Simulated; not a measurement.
Reaction: CH3NO (SMILES NC=O) + H+ → CH4NO+ (SMILES [NH3+]C=O) (protonation at N; amides bind the proton more strongly at O, so this is the affinity of the N site, not of the molecule's best site)
Each species at its own B3LYP-D3(BJ)/def2-TZVP minimum, one conformer.

Quantity: proton affinity (electronic), positive where energy is released, in kcal/mol. Open shells are spin-unrestricted; no spin-orbit coupling. CBS(X,Y): correlation extrapolated as X^-3, Hartree-Fock from the larger set. A bracket is a step between two methods taken in the basis named. Functionals run without relativity, which enters their misses. Double hybrids freeze cores in their MP2 part. '+ core + X2C': CCSD(T) terms for core correlation (cc-pwCVTZ) and scalar relativity (cc-pVTZ-DK).

CCSD(T)/CBS(cc-pVTZ,cc-pVQZ) + [CCSDT(Q) - CCSD(T)]/cc-pVDZ + core + X2C gives 189.2 kcal/mol.

### Question
How far off this value is PBE/def2-TZVPD, in which direction, and which of these levels come nearer: r2SCAN/def2-TZVPD, B3LYP/def2-TZVPD, PBE0/def2-TZVPD, wB97M-V/def2-TZVPD, B2PLYP/def2-TZVPD, CCSD(T)/CBS(cc-pVTZ,cc-pVQZ) + core + X2C?

### Answer
PBE gives 185.8 kcal/mol, 3.4 kcal/mol below it. Differences of the others: r2SCAN/def2-TZVPD -2.5; B3LYP/def2-TZVPD -2.8; PBE0/def2-TZVPD -2.4; wB97M-V/def2-TZVPD -4.1; B2PLYP/def2-TZVPD -2.7; CCSD(T)/CBS(cc-pVTZ,cc-pVQZ) + core + X2C 0.0 kcal/mol. Part of the functionals' shortfall is a basis effect: the coupled-cluster sets lack diffuse functions, which the neutral's lone pair needs more than the cation does, so their proton affinities tend to come out too high, while def2-TZVPD has such functions. Nearer than PBE: r2SCAN/def2-TZVPD, B3LYP/def2-TZVPD, PBE0/def2-TZVPD, B2PLYP/def2-TZVPD, CCSD(T)/CBS(cc-pVTZ,cc-pVQZ) + core + X2C.
